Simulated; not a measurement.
Pulling on the Cl1–F2 bond in ClF (multiplicity 1 held). Energies count from the point at 1.641 Å.


Active spaces are followed from rest.

Frozen-core correlation.

The values were computed with Gaussian orbitals. Each number belongs to the level named beside it.

### Question
Give the energy at R = 6.564 Å at the level FIC-MRCISD on CASSCF(14,8)/cc-pV(D+d)Z.

### Answer
174 kJ/mol

### Question
What energy at R = 6.564 Å does FIC-MRCISD+Q on CASSCF(14,8)/cc-pV(D+d)Z give?

### Answer
180 kJ/mol
